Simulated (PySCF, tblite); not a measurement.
# C3H3N3: protonation, part 3 of 4

tblite 0.8.0 and PySCF 2.14.0. Atoms count from 0. The steps go on from the part before.

## Step 27: Protonation: PBE0-D3(BJ)/ma-def2-TZVP

This step combines the energies above: geometries from PBE0-D3(BJ)/def2-SVP, zero-point and thermal terms from GFN2-xTB.

What the job is given:

```
{"job": {"kind": "pa", "geom": {"xc": "PBE0", "basis": "def2-SVP", "d3": "d3bj", "grid": 1}, "level": {"xc": "PBE0", "basis": "ma-def2-TZVP", "d3": "d3bj"}}, "charge": 0, "multiplicity": 1}
C      1.174586    -0.540681     0.071799
N      0.131067    -1.353806    -0.060156
C     -1.047398    -0.738843    -0.085074
N     -1.235253     0.573889     0.009202
C     -0.118078     1.282778     0.138625
N      1.113370     0.783298     0.176079
H      2.170093    -1.001231     0.096783
H     -1.940092    -1.367673    -0.192341
H     -0.221102     2.371966     0.221468
```

Output (the driver's rows laid out field by field):

```text
protonation site by site, PBE0-D3(BJ)/ma-def2-TZVP // PBE0-D3(BJ)/def2-SVP

row 1
  formula                 C3H4N3
  charge                  1
  multiplicity            1
  smiles                  c1nc[nH+]cn1
  kept                    yes
  pieces                  1
  point_group             C2v
  atom                    1
  element                 N
  electronic              876.89
  enthalpy                853.56
  free_energy             825.47
  share_gas               1.0
```

It took 20 s on 1 thread of Intel Xeon at 2.80GHz, shared host; peak memory 0.67 GiB.

Energy given off on adding a proton (kJ/mol, gas phase, 298 K for the thermal columns):

| site | product | electronic | enthalpy | free energy |
| --- | --- | --- | --- | --- |
| N1 | c1nc[nH+]cn1 | 876.9 | 853.6 | 825.5 |

## Step 28: Single point (C₃H₃N₃): OPBE/def2-TZVP

Geometry: PBE0-D3(BJ)/def2-SVP.

Settings changed since step 27:

```diff
@@ -1,2 +1,2 @@
-{"job": {"kind": "pa", "geom": {"xc": "PBE0", "basis": "def2-SVP", "d3": "d3bj", "grid": 1}, "level": {"xc": "PBE0", "basis": "ma-def2-TZVP", "d3": "d3bj"}}, "charge": 0, "multiplicity": 1}
+{"job": {"kind": "sp", "xc": "OPBE", "basis": "def2-TZVP", "grid": 2}, "charge": 0, "multiplicity": 1}
 C      1.174586    -0.540681     0.071799
```

What it wrote:

```text
coarse grid: 8304 points
cycle   1  E = -280.3450413147  dE =  9.733e-01  |g| = 4.252e-01  |ddm| = 2.549e+00
cycle   2  E = -280.2470182516  dE =  9.802e-02  |g| = 7.916e-01  |ddm| = 1.038e+00
cycle   3  E = -280.3839604048  dE = -1.369e-01  |g| = 7.960e-02  |ddm| = 6.832e-01
cycle   4  E = -280.3853589529  dE = -1.399e-03  |g| = 2.039e-02  |ddm| = 9.348e-02
cycle   5  E = -280.3854528293  dE = -9.388e-05  |g| = 6.828e-03  |ddm| = 3.127e-02
cycle   6  E = -280.3854622114  dE = -9.382e-06  |g| = 2.336e-03  |ddm| = 6.626e-03
final grid: 82720 points
cycle   7  E = -280.3448168825  dE = -1.956e-04  |g| = 7.905e-03  |ddm| = 9.557e-02
cycle   8  E = -280.3447674087  dE =  4.947e-05  |g| = 1.597e-02  |ddm| = 1.962e-02
cycle   9  E = -280.3448285766  dE = -6.117e-05  |g| = 3.852e-03  |ddm| = 1.331e-02
cycle  10  E = -280.3448322860  dE = -3.709e-06  |g| = 3.308e-04  |ddm| = 3.441e-03
cycle  11  E = -280.3448323058  dE = -1.975e-08  |g| = 1.522e-04  |ddm| = 3.377e-04
cycle  12  E = -280.3448323103  dE = -4.558e-09  |g| = 4.353e-05  |ddm| = 1.245e-04
converged SCF energy = -280.3448323103
```

Wall time 16 s (1 thread of Intel Xeon at 2.80GHz, shared host); peak memory 0.49 GiB.

## Step 29: Single point (C3H4N3+): OPBE/def2-TZVP

Geometry: PBE0-D3(BJ)/def2-SVP.

What the job is given:

```
{"job": {"kind": "sp", "xc": "OPBE", "basis": "def2-TZVP", "grid": 2}, "charge": 1, "multiplicity": 1}
C      1.213166    -0.474190     0.219827
N      0.111827    -1.255754     0.182979
C     -1.106650    -0.684436     0.064996
N     -1.237302     0.612805    -0.011812
C     -0.112819     1.333042     0.032965
N      1.118292     0.826285     0.145525
H      2.188903    -0.965609     0.314344
H     -1.982469    -1.343664     0.035972
H     -0.207557     2.423669    -0.027838
H      0.200005    -2.273922     0.243810
```

What it wrote:

```text
coarse grid: 8928 points
cycle   1  E = -280.6735942881  dE =  1.311e+00  |g| = 4.625e-01  |ddm| = 2.559e+00
cycle   2  E = -280.4290599997  dE =  2.445e-01  |g| = 1.113e+00  |ddm| = 1.098e+00
cycle   3  E = -280.7200307998  dE = -2.910e-01  |g| = 1.604e-01  |ddm| = 7.713e-01
cycle   4  E = -280.7238147503  dE = -3.784e-03  |g| = 9.286e-02  |ddm| = 1.420e-01
cycle   5  E = -280.7259302934  dE = -2.116e-03  |g| = 1.873e-02  |ddm| = 6.524e-02
cycle   6  E = -280.7260062437  dE = -7.595e-05  |g| = 4.845e-03  |ddm| = 1.329e-02
cycle   7  E = -280.7260113768  dE = -5.133e-06  |g| = 1.239e-03  |ddm| = 3.548e-03
final grid: 88088 points
cycle   8  E = -280.6840036795  dE = -2.081e-04  |g| = 6.564e-03  |ddm| = 9.109e-02
cycle   9  E = -280.6839968749  dE =  6.805e-06  |g| = 8.528e-03  |ddm| = 1.183e-02
cycle  10  E = -280.6840134004  dE = -1.653e-05  |g| = 2.002e-03  |ddm| = 6.210e-03
cycle  11  E = -280.6840142049  dE = -8.045e-07  |g| = 6.405e-04  |ddm| = 1.548e-03
cycle  12  E = -280.6840142810  dE = -7.605e-08  |g| = 3.190e-04  |ddm| = 5.473e-04
cycle  13  E = -280.6840143049  dE = -2.391e-08  |g| = 3.891e-05  |ddm| = 2.093e-04
cycle  14  E = -280.6840143052  dE = -2.890e-10  |g| = 1.497e-05  |ddm| = 2.939e-05
converged SCF energy = -280.6840143052
```

It took 20 s on 1 thread of Intel Xeon at 2.80GHz, shared host; peak memory 0.5 GiB.

## Step 30: Protonation: OPBE/def2-TZVP

This step combines the energies above: geometries from PBE0-D3(BJ)/def2-SVP, zero-point and thermal terms from GFN2-xTB.

What the job is given:

```
{"job": {"kind": "pa", "geom": {"xc": "PBE0", "basis": "def2-SVP", "d3": "d3bj", "grid": 1}, "level": {"xc": "OPBE", "basis": "def2-TZVP"}}, "charge": 0, "multiplicity": 1}
C      1.174586    -0.540681     0.071799
N      0.131067    -1.353806    -0.060156
C     -1.047398    -0.738843    -0.085074
N     -1.235253     0.573889     0.009202
C     -0.118078     1.282778     0.138625
N      1.113370     0.783298     0.176079
H      2.170093    -1.001231     0.096783
H     -1.940092    -1.367673    -0.192341
H     -0.221102     2.371966     0.221468
```

Output (the driver's rows laid out field by field):

```text
protonation site by site, OPBE/def2-TZVP // PBE0-D3(BJ)/def2-SVP

row 1
  formula                 C3H4N3
  charge                  1
  multiplicity            1
  smiles                  c1nc[nH+]cn1
  kept                    yes
  pieces                  1
  point_group             C2v
  atom                    1
  element                 N
  electronic              890.52
  enthalpy                867.19
  free_energy             839.1
  share_gas               1.0
```

Wall time 36 s (1 thread of Intel Xeon at 2.80GHz, shared host); peak memory 0.5 GiB.

Energy given off on adding a proton (kJ/mol, gas phase, 298 K for the thermal columns):

| site | product | electronic | enthalpy | free energy |
| --- | --- | --- | --- | --- |
| N1 | c1nc[nH+]cn1 | 890.5 | 867.2 | 839.1 |

## Step 31: Single point (C3H3N3): wB97X-D3(BJ)/def2-TZVP

Geometry: PBE0-D3(BJ)/def2-SVP.

Settings changed since step 30:

```diff
@@ -1,2 +1,2 @@
-{"job": {"kind": "pa", "geom": {"xc": "PBE0", "basis": "def2-SVP", "d3": "d3bj", "grid": 1}, "level": {"xc": "OPBE", "basis": "def2-TZVP"}}, "charge": 0, "multiplicity": 1}
+{"job": {"kind": "sp", "xc": "wB97X", "basis": "def2-TZVP", "d3": "d3bj", "grid": 2}, "charge": 0, "multiplicity": 1}
 C      1.174586    -0.540681     0.071799
```

What it wrote:

```text
coarse grid: 8304 points
cycle   1  E = -280.5026163529  dE =  1.389e+00  |g| = 5.796e-01  |ddm| = 2.473e+00
cycle   2  E = -280.5304010433  dE = -2.778e-02  |g| = 5.448e-01  |ddm| = 5.851e-01
cycle   3  E = -280.5830490768  dE = -5.265e-02  |g| = 3.747e-02  |ddm| = 2.543e-01
cycle   4  E = -280.5835357909  dE = -4.867e-04  |g| = 2.019e-02  |ddm| = 7.394e-02
cycle   5  E = -280.5836442032  dE = -1.084e-04  |g| = 4.650e-03  |ddm| = 2.356e-02
cycle   6  E = -280.5836569555  dE = -1.275e-05  |g| = 1.805e-03  |ddm| = 1.132e-02
cycle   7  E = -280.5836588217  dE = -1.866e-06  |g| = 3.897e-04  |ddm| = 3.505e-03
final grid: 82720 points
cycle   8  E = -280.5634173580  dE = -4.334e-05  |g| = 2.233e-03  |ddm| = 3.791e-02
cycle   9  E = -280.5634183448  dE = -9.868e-07  |g| = 1.347e-03  |ddm| = 4.111e-03
cycle  10  E = -280.5634186662  dE = -3.214e-07  |g| = 4.315e-04  |ddm| = 9.817e-04
cycle  11  E = -280.5634187163  dE = -5.015e-08  |g| = 2.126e-04  |ddm| = 5.220e-04
cycle  12  E = -280.5634187274  dE = -1.105e-08  |g| = 5.289e-05  |ddm| = 1.763e-04
cycle  13  E = -280.5634187286  dE = -1.172e-09  |g| = 2.354e-05  |ddm| = 7.248e-05
converged SCF energy = -280.5634187286
```

It took 9.1 s on 1 thread of Intel Xeon at 2.80GHz, shared host; peak memory 0.68 GiB.

## Step 32: Single point (C₃H₄N₃+): wB97X-D3(BJ)/def2-TZVP

Geometry: PBE0-D3(BJ)/def2-SVP.

What the job is given:

```
{"job": {"kind": "sp", "xc": "wB97X", "basis": "def2-TZVP", "d3": "d3bj", "grid": 2}, "charge": 1, "multiplicity": 1}
C      1.213166    -0.474190     0.219827
N      0.111827    -1.255754     0.182979
C     -1.106650    -0.684436     0.064996
N     -1.237302     0.612805    -0.011812
C     -0.112819     1.333042     0.032965
N      1.118292     0.826285     0.145525
H      2.188903    -0.965609     0.314344
H     -1.982469    -1.343664     0.035972
H     -0.207557     2.423669    -0.027838
H      0.200005    -2.273922     0.243810
```

What it wrote:

```text
coarse grid: 8928 points
cycle   1  E = -280.7999866576  dE =  1.829e+00  |g| = 6.699e-01  |ddm| = 2.491e+00
cycle   2  E = -280.8326670269  dE = -3.268e-02  |g| = 6.662e-01  |ddm| = 7.996e-01
cycle   3  E = -280.9187409290  dE = -8.607e-02  |g| = 9.410e-02  |ddm| = 3.660e-01
cycle   4  E = -280.9204487234  dE = -1.708e-03  |g| = 3.749e-02  |ddm| = 7.911e-02
cycle   5  E = -280.9207832465  dE = -3.345e-04  |g| = 1.027e-02  |ddm| = 3.455e-02
cycle   6  E = -280.9208071344  dE = -2.389e-05  |g| = 2.602e-03  |ddm| = 8.860e-03
cycle   7  E = -280.9208102122  dE = -3.078e-06  |g| = 1.088e-03  |ddm| = 4.337e-03
final grid: 88088 points
cycle   8  E = -280.8995003642  dE = -4.699e-05  |g| = 2.189e-03  |ddm| = 3.792e-02
cycle   9  E = -280.8995013385  dE = -9.743e-07  |g| = 1.241e-03  |ddm| = 3.270e-03
cycle  10  E = -280.8995016044  dE = -2.658e-07  |g| = 4.872e-04  |ddm| = 8.962e-04
cycle  11  E = -280.8995016637  dE = -5.931e-08  |g| = 1.815e-04  |ddm| = 3.859e-04
cycle  12  E = -280.8995016724  dE = -8.709e-09  |g| = 4.791e-05  |ddm| = 1.430e-04
converged SCF energy = -280.8995016724
```

Wall time 9.4 s (1 thread of Intel Xeon at 2.80GHz, shared host); peak memory 0.69 GiB.

## Step 33: Protonation: wB97X-D3(BJ)/def2-TZVP

This step combines the energies above: geometries from PBE0-D3(BJ)/def2-SVP, zero-point and thermal terms from GFN2-xTB.

What the job is given:

```
{"job": {"kind": "pa", "geom": {"xc": "PBE0", "basis": "def2-SVP", "d3": "d3bj", "grid": 1}, "level": {"xc": "wB97X", "basis": "def2-TZVP", "d3": "d3bj"}}, "charge": 0, "multiplicity": 1}
C      1.174586    -0.540681     0.071799
N      0.131067    -1.353806    -0.060156
C     -1.047398    -0.738843    -0.085074
N     -1.235253     0.573889     0.009202
C     -0.118078     1.282778     0.138625
N      1.113370     0.783298     0.176079
H      2.170093    -1.001231     0.096783
H     -1.940092    -1.367673    -0.192341
H     -0.221102     2.371966     0.221468
```

Output (the driver's rows laid out field by field):

```text
protonation site by site, wB97X-D3(BJ)/def2-TZVP // PBE0-D3(BJ)/def2-SVP

row 1
  formula                 C3H4N3
  charge                  1
  multiplicity            1
  smiles                  c1nc[nH+]cn1
  kept                    yes
  pieces                  1
  point_group             C2v
  atom                    1
  element                 N
  electronic              882.39
  enthalpy                859.05
  free_energy             830.96
  share_gas               1.0
```

It took 19 s on 1 thread of Intel Xeon at 2.80GHz, shared host; peak memory 0.69 GiB.

Energy given off on adding a proton (kJ/mol, gas phase, 298 K for the thermal columns):

| site | product | electronic | enthalpy | free energy |
| --- | --- | --- | --- | --- |
| N1 | c1nc[nH+]cn1 | 882.4 | 859.0 | 831.0 |

## Step 34: Single point (C3H3N3): PBE0-D3(BJ)/def2-SVPD

Geometry: PBE0-D3(BJ)/def2-SVP.

Settings changed since step 33:

```diff
@@ -1,2 +1,2 @@
-{"job": {"kind": "pa", "geom": {"xc": "PBE0", "basis": "def2-SVP", "d3": "d3bj", "grid": 1}, "level": {"xc": "wB97X", "basis": "def2-TZVP", "d3": "d3bj"}}, "charge": 0, "multiplicity": 1}
+{"job": {"kind": "sp", "xc": "PBE0", "basis": "def2-SVPD", "d3": "d3bj", "grid": 2}, "charge": 0, "multiplicity": 1}
 C      1.174586    -0.540681     0.071799
```

What it wrote:

```text
coarse grid: 8304 points
cycle   1  E = -279.7887443611  dE =  1.110e+00  |g| = 4.309e-01  |ddm| = 5.269e+00
cycle   2  E = -279.7510066200  dE =  3.774e-02  |g| = 6.215e-01  |ddm| = 2.070e+00
cycle   3  E = -279.8315391339  dE = -8.053e-02  |g| = 3.410e-02  |ddm| = 1.227e+00
cycle   4  E = -279.8317551776  dE = -2.160e-04  |g| = 1.193e-02  |ddm| = 8.094e-02
cycle   5  E = -279.8317837952  dE = -2.862e-05  |g| = 3.082e-03  |ddm| = 2.855e-02
cycle   6  E = -279.8317862675  dE = -2.472e-06  |g| = 6.694e-04  |ddm| = 6.583e-03
final grid: 82720 points
cycle   7  E = -279.8611996360  dE = -2.478e-05  |g| = 4.602e-03  |ddm| = 6.116e-02
cycle   8  E = -279.8611989296  dE =  7.064e-07  |g| = 5.217e-03  |ddm| = 2.299e-02
cycle   9  E = -279.8612050120  dE = -6.082e-06  |g| = 8.627e-04  |ddm| = 1.159e-02
cycle  10  E = -279.8612051768  dE = -1.648e-07  |g| = 2.521e-04  |ddm| = 1.567e-03
cycle  11  E = -279.8612051876  dE = -1.077e-08  |g| = 1.275e-04  |ddm| = 4.862e-04
cycle  12  E = -279.8612051911  dE = -3.547e-09  |g| = 2.280e-05  |ddm| = 2.191e-04
converged SCF energy = -279.8612051911
```

It took 4.4 s on 1 thread of Intel Xeon at 2.80GHz, shared host; peak memory 0.56 GiB.

## Step 35: Single point (C3H4N3+): PBE0-D3(BJ)/def2-SVPD

Geometry: PBE0-D3(BJ)/def2-SVP.

What the job is given:

```
{"job": {"kind": "sp", "xc": "PBE0", "basis": "def2-SVPD", "d3": "d3bj", "grid": 2}, "charge": 1, "multiplicity": 1}
C      1.213166    -0.474190     0.219827
N      0.111827    -1.255754     0.182979
C     -1.106650    -0.684436     0.064996
N     -1.237302     0.612805    -0.011812
C     -0.112819     1.333042     0.032965
N      1.118292     0.826285     0.145525
H      2.188903    -0.965609     0.314344
H     -1.982469    -1.343664     0.035972
H     -0.207557     2.423669    -0.027838
H      0.200005    -2.273922     0.243810
```

What it wrote:

```text
coarse grid: 8928 points
cycle   1  E = -280.0977515445  dE =  1.494e+00  |g| = 5.112e-01  |ddm| = 5.349e+00
cycle   2  E = -280.0041240353  dE =  9.363e-02  |g| = 8.419e-01  |ddm| = 2.037e+00
cycle   3  E = -280.1643169661  dE = -1.602e-01  |g| = 1.229e-01  |ddm| = 1.392e+00
cycle   4  E = -280.1673399130  dE = -3.023e-03  |g| = 4.730e-02  |ddm| = 2.293e-01
cycle   5  E = -280.1678737066  dE = -5.338e-04  |g| = 1.515e-02  |ddm| = 7.104e-02
cycle   6  E = -280.1679241744  dE = -5.047e-05  |g| = 2.168e-03  |ddm| = 2.421e-02
cycle   7  E = -280.1679254000  dE = -1.226e-06  |g| = 3.983e-04  |ddm| = 4.470e-03
final grid: 88088 points
cycle   8  E = -280.1962976155  dE = -2.831e-05  |g| = 5.044e-03  |ddm| = 6.852e-02
cycle   9  E = -280.1962968342  dE =  7.813e-07  |g| = 5.737e-03  |ddm| = 1.586e-02
cycle  10  E = -280.1963038910  dE = -7.057e-06  |g| = 8.033e-04  |ddm| = 8.372e-03
cycle  11  E = -280.1963040385  dE = -1.475e-07  |g| = 2.297e-04  |ddm| = 1.278e-03
cycle  12  E = -280.1963040481  dE = -9.628e-09  |g| = 8.020e-05  |ddm| = 4.076e-04
converged SCF energy = -280.1963040481
```

Wall time 4.7 s (1 thread of Intel Xeon at 2.80GHz, shared host); peak memory 0.56 GiB.

## Step 36: Protonation: PBE0-D3(BJ)/def2-SVPD

This step combines the energies above: geometries from PBE0-D3(BJ)/def2-SVP, zero-point and thermal terms from GFN2-xTB.

What the job is given:

```
{"job": {"kind": "pa", "geom": {"xc": "PBE0", "basis": "def2-SVP", "d3": "d3bj", "grid": 1}, "level": {"xc": "PBE0", "basis": "def2-SVPD", "d3": "d3bj"}}, "charge": 0, "multiplicity": 1}
C      1.174586    -0.540681     0.071799
N      0.131067    -1.353806    -0.060156
C     -1.047398    -0.738843    -0.085074
N     -1.235253     0.573889     0.009202
C     -0.118078     1.282778     0.138625
N      1.113370     0.783298     0.176079
H      2.170093    -1.001231     0.096783
H     -1.940092    -1.367673    -0.192341
H     -0.221102     2.371966     0.221468
```

Output (the driver's rows laid out field by field):

```text
protonation site by site, PBE0-D3(BJ)/def2-SVPD // PBE0-D3(BJ)/def2-SVP

row 1
  formula                 C3H4N3
  charge                  1
  multiplicity            1
  smiles                  c1nc[nH+]cn1
  kept                    yes
  pieces                  1
  point_group             C2v
  atom                    1
  element                 N
  electronic              879.8
  enthalpy                856.47
  free_energy             828.38
  share_gas               1.0
```

Wall time 9.2 s (1 thread of Intel Xeon at 2.80GHz, shared host); peak memory 0.56 GiB.

Energy given off on adding a proton (kJ/mol, gas phase, 298 K for the thermal columns):

| site | product | electronic | enthalpy | free energy |
| --- | --- | --- | --- | --- |
| N1 | c1nc[nH+]cn1 | 879.8 | 856.5 | 828.4 |

## Step 37: Single point (C3H3N3): PBE0-D3(BJ)/6-31G*

Geometry: PBE0-D3(BJ)/def2-SVP.

Settings changed since step 36:

```diff
@@ -1,2 +1,2 @@
-{"job": {"kind": "pa", "geom": {"xc": "PBE0", "basis": "def2-SVP", "d3": "d3bj", "grid": 1}, "level": {"xc": "PBE0", "basis": "def2-SVPD", "d3": "d3bj"}}, "charge": 0, "multiplicity": 1}
+{"job": {"kind": "sp", "xc": "PBE0", "basis": "6-31G*", "d3": "d3bj", "grid": 2}, "charge": 0, "multiplicity": 1}
 C      1.174586    -0.540681     0.071799
```

What it wrote:

```text
coarse grid: 8304 points
cycle   1  E = -280.0564542420  dE =  1.173e+00  |g| = 4.363e-01  |ddm| = 3.356e+00
cycle   2  E = -280.0208628492  dE =  3.559e-02  |g| = 6.142e-01  |ddm| = 7.920e-01
cycle   3  E = -280.1001617492  dE = -7.930e-02  |g| = 3.085e-02  |ddm| = 4.309e-01
cycle   4  E = -280.1003712138  dE = -2.095e-04  |g| = 7.924e-03  |ddm| = 3.295e-02
cycle   5  E = -280.1003831169  dE = -1.190e-05  |g| = 1.862e-03  |ddm| = 7.181e-03
cycle   6  E = -280.1003838007  dE = -6.838e-07  |g| = 8.666e-04  |ddm| = 2.287e-03
final grid: 82720 points
cycle   7  E = -280.0485337352  dE = -2.688e-05  |g| = 5.017e-03  |ddm| = 1.726e-02
cycle   8  E = -280.0485341549  dE = -4.197e-07  |g| = 5.209e-03  |ddm| = 1.030e-02
cycle   9  E = -280.0485401702  dE = -6.015e-06  |g| = 1.097e-03  |ddm| = 4.997e-03
cycle  10  E = -280.0485404453  dE = -2.751e-07  |g| = 2.821e-04  |ddm| = 1.123e-03
cycle  11  E = -280.0485404606  dE = -1.533e-08  |g| = 1.418e-04  |ddm| = 3.109e-04
cycle  12  E = -280.0485404649  dE = -4.250e-09  |g| = 1.955e-05  |ddm| = 1.112e-04
converged SCF energy = -280.0485404649
```

It took 2.1 s on 1 thread of Intel Xeon at 2.80GHz, shared host; peak memory 0.49 GiB.

## Step 38: Single point (C3H4N3+): PBE0-D3(BJ)/6-31G*

Geometry: PBE0-D3(BJ)/def2-SVP.

What the job is given:

```
{"job": {"kind": "sp", "xc": "PBE0", "basis": "6-31G*", "d3": "d3bj", "grid": 2}, "charge": 1, "multiplicity": 1}
C      1.213166    -0.474190     0.219827
N      0.111827    -1.255754     0.182979
C     -1.106650    -0.684436     0.064996
N     -1.237302     0.612805    -0.011812
C     -0.112819     1.333042     0.032965
N      1.118292     0.826285     0.145525
H      2.188903    -0.965609     0.314344
H     -1.982469    -1.343664     0.035972
H     -0.207557     2.423669    -0.027838
H      0.200005    -2.273922     0.243810
```

What it wrote:

```text
coarse grid: 8928 points
cycle   1  E = -280.3687582792  dE =  1.552e+00  |g| = 5.029e-01  |ddm| = 3.379e+00
cycle   2  E = -280.2743896837  dE =  9.437e-02  |g| = 8.313e-01  |ddm| = 1.258e+00
cycle   3  E = -280.4324665520  dE = -1.581e-01  |g| = 1.142e-01  |ddm| = 7.549e-01
cycle   4  E = -280.4349442805  dE = -2.478e-03  |g| = 5.029e-02  |ddm| = 1.250e-01
cycle   5  E = -280.4355644208  dE = -6.201e-04  |g| = 1.278e-02  |ddm| = 5.174e-02
cycle   6  E = -280.4355998852  dE = -3.546e-05  |g| = 1.809e-03  |ddm| = 1.060e-02
cycle   7  E = -280.4356007654  dE = -8.802e-07  |g| = 3.877e-04  |ddm| = 2.218e-03
final grid: 88088 points
cycle   8  E = -280.3825616741  dE = -2.947e-05  |g| = 5.554e-03  |ddm| = 1.841e-02
cycle   9  E = -280.3825618015  dE = -1.274e-07  |g| = 5.965e-03  |ddm| = 1.008e-02
cycle  10  E = -280.3825694741  dE = -7.673e-06  |g| = 9.558e-04  |ddm| = 4.845e-03
cycle  11  E = -280.3825696837  dE = -2.095e-07  |g| = 2.526e-04  |ddm| = 9.019e-04
cycle  12  E = -280.3825696947  dE = -1.106e-08  |g| = 1.187e-04  |ddm| = 2.505e-04
cycle  13  E = -280.3825696977  dE = -3.001e-09  |g| = 3.103e-05  |ddm| = 1.068e-04
converged SCF energy = -280.3825696977
```

It took 2.3 s on 1 thread of Intel Xeon at 2.80GHz, shared host; peak memory 0.51 GiB.

## Step 39: Protonation: PBE0-D3(BJ)/6-31G*

This step combines the energies above: geometries from PBE0-D3(BJ)/def2-SVP, zero-point and thermal terms from GFN2-xTB.

What the job is given:

```
{"job": {"kind": "pa", "geom": {"xc": "PBE0", "basis": "def2-SVP", "d3": "d3bj", "grid": 1}, "level": {"xc": "PBE0", "basis": "6-31G*", "d3": "d3bj"}}, "charge": 0, "multiplicity": 1}
C      1.174586    -0.540681     0.071799
N      0.131067    -1.353806    -0.060156
C     -1.047398    -0.738843    -0.085074
N     -1.235253     0.573889     0.009202
C     -0.118078     1.282778     0.138625
N      1.113370     0.783298     0.176079
H      2.170093    -1.001231     0.096783
H     -1.940092    -1.367673    -0.192341
H     -0.221102     2.371966     0.221468
```

Output (the driver's rows laid out field by field):

```text
protonation site by site, PBE0-D3(BJ)/6-31G* // PBE0-D3(BJ)/def2-SVP

row 1
  formula                 C3H4N3
  charge                  1
  multiplicity            1
  smiles                  c1nc[nH+]cn1
  kept                    yes
  pieces                  1
  point_group             C2v
  atom                    1
  element                 N
  electronic              876.99
  enthalpy                853.66
  free_energy             825.57
  share_gas               1.0
```

Wall time 4.5 s (1 thread of Intel Xeon at 2.80GHz, shared host); peak memory 0.51 GiB.

Energy given off on adding a proton (kJ/mol, gas phase, 298 K for the thermal columns):

| site | product | electronic | enthalpy | free energy |
| --- | --- | --- | --- | --- |
| N1 | c1nc[nH+]cn1 | 877.0 | 853.7 | 825.6 |

[end of part 3 of 4]
